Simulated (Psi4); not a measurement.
# One shape, several levels: doublet C2H2FO

Aim: a comparison of 3 runs (UBHLYP/6-311+G**, UM06-2X/6-311+G**, UPBE0/6-311+G**) of doublet C2H2FO. 

Program for the calculation: Psi4 1.11.

### Step 1. The system as given

The species is C2H2FO (6 atoms), meant as a doublet with charge 0. As SMILES of the parent species, `[O-]/C=C/F`. The coordinates come from a GFN2-xTB relaxation. That shape belongs to the parent species and isn't relaxed for this state.

Bond lengths: O1–C2 1.263 Å, C2–C3 1.348 Å, C3–F4 1.411 Å, C2–H5 1.124 Å, C3–H6 1.078 Å. Angles: O1–C2–C3 127.9°, C2–C3–F4 120.6°, O1–C2–H5 118.4°, C3–C2–H5 113.7°, C2–C3–H6 128.2°, F4–C3–H6 111.2°.

### Step 2. Energy and gradient at UBHLYP/6-311+G(d,p) (run 1)

job.dat reads:

```
memory 1600 mb

molecule {
  0 2
  O      1.614570     0.814110    -0.198980
  C      0.521680     0.220740    -0.417310
  C     -0.410830    -0.155180     0.481180
  F     -1.585120    -0.815860     0.062440
  H      0.258480    -0.042890    -1.477920
  H     -0.398770    -0.020930     1.550600
  symmetry c1
  no_reorient
  no_com
}

set reference uks
set puream true
set e_convergence 1e-09
set d_convergence 1e-08
set scf_type pk
set dft_radial_points 99
set dft_spherical_points 590
set maxiter 200

e_tot, wfn = gradient("bhhlyp/6-311+G**", return_wfn=True)
oeprop(wfn, "QUADRUPOLE", "MAYER_INDICES", "LOWDIN_CHARGES")
```

On the command line:

```console
$ psi4 job.dat job.out -n 1
```

job.out:

```text
[...]
  Running in c1 symmetry.
[...]
  Nuclear repulsion =  104.530042424649736
[...]
  Multiplicity = 2
[...]
  Nalpha       = 16
  Nbeta        = 15
[...]
    Number of basis functions: 100
[...]
   @UKS iter   1:  -252.22101040533281   -6.50254e-01   5.30082e-03 DIIS/ADIIS
[...]
   @UKS iter  16:  -252.35226918013353   -1.67688e-12   2.32217e-09 DIIS
[...]
   @S^2 Observed:                8.053965079E-01
[...]
  @UKS Final Energy:  -252.35226918013353
   => Energetics <=
    Nuclear Repulsion Energy =            104.5300424246497357
    One-Electron Energy =                -553.1514443959308664
    Two-Electron Energy =                 212.0838371788535426
    DFT Exchange-Correlation Energy =     -15.8147043877059819
    Empirical Dispersion Energy =           0.0000000000000000
    VV10 Nonlocal Energy =                  0.0000000000000000
    Total Energy =                       -252.3522691801335327
[...]
  -Total Gradient:
     Atom            X                  Y                   Z
    ------   -----------------  -----------------  -----------------
       1        0.036763440619     0.018075239157    -0.008368227182
       2       -0.042242987606    -0.014310192413     0.063829950337
       3        0.066701917560     0.031204864168    -0.029364175772
       4       -0.055723253247    -0.030469585569    -0.012331702195
       5       -0.005023006309    -0.004638103913    -0.017142257485
       6       -0.000478524227     0.000135025556     0.003364648849
[...]
 Multipole Moments:
 ------------------------------------------------------------------------------------
     Multipole            Electronic (a.u.)      Nuclear  (a.u.)        Total (a.u.)
 ------------------------------------------------------------------------------------
 L = 1.  Multiply by 2.5417464519 to convert [e a0] to [Debye]
 Dipole X            :          1.0706556           -1.5584760           -0.4878204
 Dipole Y            :          0.7243671           -0.9454678           -0.2211006
 Dipole Z            :          1.3491921           -1.0846650            0.2645271
 Magnitude           :                                                    0.5973515
 L = 2.  Multiply by 1.3450342976 to convert [e a0^2] to [Debye ang]
 Quadrupole XX       :       -187.2364442          165.4815597          -21.7548845
 Quadrupole XY       :        -85.7556579           82.9391741           -2.8164838
[...]
```

Wall time 46 s (1 thread of Intel Xeon Platinum 8259CL at 2.50GHz (Skylake/Cascade Lake), shared host); peak memory 0.69 GiB.

### Step 3. Energy and forces at UM06-2X/6-311+G(d,p) (run 2)

calc.inp reads:

```
memory 1600 mb

molecule {
  0 2
  O
  C 1 1.262602
  C 2 1.348397 1 127.90892
  F 3 1.410957 2 120.55452 1 -179.95908
  H 2 1.12413 1 118.42636 3 179.97849
  H 3 1.077881 2 128.21745 5 179.98865
  units angstrom
  symmetry c1
}

set {
  basis                6-311+G**
  reference            uks
  puream               true
  e_convergence        1e-09
  d_convergence        1e-08
  scf_type             pk
  dft_radial_points    99
  dft_spherical_points 590
  maxiter              200
}

gradient('m06-2x')
```

On the command line:

```console
$ psi4 -n 1 calc.inp calc.out
```

calc.out:

```text
[...]
  Running in c1 symmetry.
[...]
  Nuclear repulsion =  104.530043627125238
[...]
  Multiplicity = 2
[...]
  Nalpha       = 16
  Nbeta        = 15
[...]
    Number of basis functions: 100
[...]
   @UKS iter   1:  -252.25392584780076   -6.02440e-01   5.05540e-03 ADIIS/DIIS
[...]
   @UKS iter  16:  -252.37419990366689   -7.95808e-13   3.56973e-09 DIIS
[...]
   @S^2 Observed:                7.776127714E-01
[...]
  @UKS Final Energy:  -252.37419990366689
   => Energetics <=
    Nuclear Repulsion Energy =            104.5300436271252380
    One-Electron Energy =                -553.0027521851129677
    Two-Electron Energy =                 210.7549795713622416
    DFT Exchange-Correlation Energy =     -14.6564709170413821
    Empirical Dispersion Energy =           0.0000000000000000
    VV10 Nonlocal Energy =                  0.0000000000000000
    Total Energy =                       -252.3741999036668915
[...]
 Multipole Moments:
 ------------------------------------------------------------------------------------
     Multipole            Electronic (a.u.)      Nuclear  (a.u.)        Total (a.u.)
 ------------------------------------------------------------------------------------
 L = 1.  Multiply by 2.5417464519 to convert [e a0] to [Debye]
 Dipole X            :         -0.0007760            0.0009777            0.0002017
 Dipole Y            :         -0.6406010            0.2525038           -0.3880972
 Dipole Z            :          2.1566983           -1.5809992            0.5756991
 Magnitude           :                                                    0.6942975
[...]
  -Total Gradient:
     Atom            X                  Y                   Z
    ------   -----------------  -----------------  -----------------
       1        0.000003713835     0.015212941551    -0.035268701367
       2       -0.000051212539    -0.074249476180     0.040677124642
       3        0.000102130120     0.045360210708    -0.074477768124
       4       -0.000060887311     0.000828231315     0.061703945457
       5        0.000022626658     0.011026572032     0.005768220718
       6       -0.000016870665     0.001877478121     0.001589870577
[...]
```

Wall time 92 s (1 thread of Intel Xeon Platinum 8259CL at 2.50GHz (Skylake/Cascade Lake), shared host); peak memory 0.77 GiB.

### Step 4. Energy and forces at UPBE0/6-311+G(d,p) (run 3)

input.json reads:

```json
{
  "schema_name": "qcschema_input",
  "schema_version": 1,
  "molecule": {
    "schema_name": "qcschema_molecule",
    "schema_version": 2,
    "symbols": ["O", "C", "C", "F", "H", "H"],
    "geometry": [3.05109511, 1.53844494, -0.3760177, 0.98583232, 0.41713814, -0.78860161, -0.77635618, -0.2932477, 0.90929842, -2.99544267, -1.54175196, 0.1179945, 0.48845641, -0.08105035, -2.79286403, -0.75356609, -0.03955197, 2.93020933],
    "molecular_charge": 0,
    "molecular_multiplicity": 2,
    "fix_symmetry": "c1",
    "fix_com": true,
    "fix_orientation": true
  },
  "driver": "gradient",
  "model": {
    "method": "pbe0",
    "basis": "6-311+G**"
  },
  "keywords": {
    "reference": "uks",
    "puream": true,
    "e_convergence": 1e-09,
    "d_convergence": 1e-08,
    "scf_type": "pk",
    "dft_radial_points": 99,
    "dft_spherical_points": 590,
    "maxiter": 200,
    "scf_properties": ["WIBERG_LOWDIN_INDICES", "DIPOLE", "QUADRUPOLE"]
  }
}
```

On the command line:

```console
$ psi4 --qcschema input.json -n 1 --memory 1600MB
```

stdout:

```text
[...]
  Running in c1 symmetry.
[...]
  Nuclear repulsion =  104.530042433635487
[...]
  Multiplicity = 2
[...]
  Nalpha       = 16
  Nbeta        = 15
[...]
    Number of basis functions: 100
[...]
   @UKS iter   1:  -252.04220390573363   -4.76649e-01   5.89220e-03 DIIS/ADIIS
[...]
   @UKS iter  14:  -252.20740948742164   -4.86580e-11   9.20296e-09 DIIS
[...]
   @S^2 Observed:                7.760852488E-01
[...]
  @UKS Final Energy:  -252.20740948742164
   => Energetics <=
    Nuclear Repulsion Energy =            104.5300424336354865
    One-Electron Energy =                -553.1195450732010386
    Two-Electron Energy =                 219.3581679252048673
    DFT Exchange-Correlation Energy =     -22.9760747730609332
    Empirical Dispersion Energy =           0.0000000000000000
    VV10 Nonlocal Energy =                  0.0000000000000000
    Total Energy =                       -252.2074094874216428
[...]
 Multipole Moments:
 ------------------------------------------------------------------------------------
     Multipole            Electronic (a.u.)      Nuclear  (a.u.)        Total (a.u.)
 ------------------------------------------------------------------------------------
 L = 1.  Multiply by 2.5417464519 to convert [e a0] to [Debye]
 Dipole X            :          1.0048958           -1.5584760           -0.5535802
 Dipole Y            :          0.6902505           -0.9454678           -0.2552173
 Dipole Z            :          1.3497277           -1.0846649            0.2650628
 Magnitude           :                                                    0.6647144
 L = 2.  Multiply by 1.3450342976 to convert [e a0^2] to [Debye ang]
 Quadrupole XX       :       -186.9360968          165.4815593          -21.4545376
 Quadrupole XY       :        -85.5967877           82.9391741           -2.6576136
[...]
  -Total Gradient:
     Atom            X                  Y                   Z
    ------   -----------------  -----------------  -----------------
       1        0.029963950544     0.014491270222    -0.008841588201
       2       -0.045910363956    -0.016484424133     0.061551568379
       3        0.069401449080     0.032767025759    -0.027937197367
       4       -0.050529974077    -0.027645027837    -0.011300984740
       5       -0.002363555359    -0.002395055352    -0.009931333173
       6       -0.000564220144    -0.000737397939    -0.003557677446
[...]
```

The result, in JSON:

```text
{
 "driver": "gradient",
 "model": {
  "method": "pbe0",
  "basis": "6-311+G**"
 },
 "success": true,
 "return_result": [0.029963950543906603, 0.014491270221662716, -0.008841588201469165, -0.04591036395622264, -0.01648442413321321, 0.06155156837891173, 0.06940144907994604, 0.03276702575900388, -0.027937197366754887, -0.050529974076860024, -0.02764502783674702, -0.01130098473961623, -0.0023635553593088776, -0.002395055351941143, -0.009931333172822354, -0.0005642201441516869, -0.0007373979390193422, -0.0035576774458656313],
 "properties": {
  "calcinfo_nbasis": 100,
  "calcinfo_nmo": 100,
  "calcinfo_nalpha": 16,
  "calcinfo_nbeta": 15,
  "calcinfo_natom": 6,
  "nuclear_repulsion_energy": 104.53004243363549,
  "return_energy": -252.20740948742164,
  "return_gradient": [0.029963950543906603, 0.014491270221662716, -0.008841588201469165, -0.04591036395622264, -0.01648442413321321, 0.06155156837891173, 0.06940144907994604, 0.03276702575900388, -0.027937197366754887, -0.050529974076860024, -0.02764502783674702, -0.01130098473961623, -0.0023635553593088776, -0.002395055351941143, -0.009931333172822354, -0.0005642201441516869, -0.0007373979390193422, -0.0035576774458656313],
  "scf_one_electron_energy": -553.119545073201,
  "scf_two_electron_energy": 219.35816792520487,
  "scf_xc_energy": -22.976074773060933,
  "scf_dipole_moment": [-0.55358019587636, -0.25521727741547096, 0.2650627848948359],
  "scf_total_energy": -252.20740948742164,
  "scf_total_gradient": [0.029963950543906603, 0.014491270221662716, -0.008841588201469165, -0.04591036395622264, -0.01648442413321321, 0.06155156837891173, 0.06940144907994604, 0.03276702575900388, -0.027937197366754887, -0.050529974076860024, -0.02764502783674702, -0.01130098473961623, -0.0023635553593088776, -0.002395055351941143, -0.009931333172822354, -0.0005642201441516869, -0.0007373979390193422, -0.0035576774458656313],
  "scf_iterations": 14
 }
}
```

It took 47 s on 1 thread of Intel Xeon Platinum 8259CL at 2.50GHz (Skylake/Cascade Lake), shared host; peak memory 0.69 GiB.

### Step 5. Overview of the runs

```
run              level  energy (Eh)  dipole moment (D)  HOMO energy (eV)  LUMO energy (eV)  wall time
  1   UBHLYP/6-311+G**  -252.352269               1.52             -9.66             -2.84       46 s
  2  UM06-2X/6-311+G**  -252.374200               1.76             -9.46             -3.22       92 s
  3    UPBE0/6-311+G**  -252.207409               1.69             -8.18             -4.15       47 s
```

### Step 6. Results

| quantity | value |
| --- | --- |
| run 3: total energy | -252.20741 Eh |
| run 3: dipole moment | 1.69 D |
| run 3: HOMO energy (highest over α and β) | -8.18 eV |
| run 3: LUMO energy (lowest over α and β) | -4.15 eV |
| run 3: ⟨S²⟩ | 0.776 |
| run 3: largest force on an atom | 4.200 eV/Å |

In words: The dipole moment (its size) runs from 1.52 D (UBHLYP/6-311+G**) to 1.76 D (UM06-2X/6-311+G**). Totals of different functionals can't be ranked against each other. All runs together took 3.1 min, the longest 92 s.
